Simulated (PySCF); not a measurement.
Consider isopropylamine, `CC(C)N` (C3H9N). Coordinates in Å; atoms count from 1 in this order:
```
C    -0.6540    1.1728    0.3712
C    -0.0507   -0.0198   -0.3552
C     1.3351   -0.3561    0.1746
N    -0.9214   -1.1744   -0.1882
H    -0.0210    2.0657    0.2567
H    -0.7613    0.9526    1.4450
H    -1.6523    1.4191   -0.0253
H     0.0620    0.2644   -1.4250
H     1.7661   -1.2203   -0.3563
H     1.2847   -0.6081    1.2455
H     2.0243    0.4919    0.0444
H    -0.5603   -1.9895   -0.6781
H    -1.8570   -0.9918   -0.5431
```

These are calculated values, ωB97X-D3(BJ)/ma-def2-TZVP in PySCF (grid level 2) at geometries from PBE0-D3(BJ)/ma-def2-SVP. Thermal corrections: PBE0-D3(BJ)/ma-def2-SVP frequencies, unscaled, ideal gas at 298.15 K and 1 bar, quasi-RRHO entropy.

Question: Rank these of its positions by gas-phase deprotonation enthalpy, most acidic first.
A. C2 (methine carbon)
B. N4 (amine nitrogen)
C. C1 (methyl carbon)

Answer: B (1675 kJ/mol), C (1734 kJ/mol), A (1754 kJ/mol).

Question: For C1 (methyl carbon), what are ΔE (electronic) and ΔG(298 K) of the loss of the proton?

Answer: ΔE = 1772 and ΔG = 1702 kJ/mol, beside ΔH = 1734 kJ/mol. The product is `[CH2-]C(C)N`.

Question: Of those listed, which site of deprotonation is favoured in toluene (IEF-PCM), and by how much?

Answer: N4 (amine nitrogen), by 65 kJ/mol over C1 (methyl carbon); the gas phase favours the same one.

Note: `C[C-](C)N` holds its electron weakly or not at all, so its value hangs on the basis.

Time and hardware: the PySCF run behind this (13 atoms in its input) took 14 min (wall time) on one thread of Intel Xeon Platinum 8488C, with a peak memory of 0.71 GiB. The host was shared with other jobs.
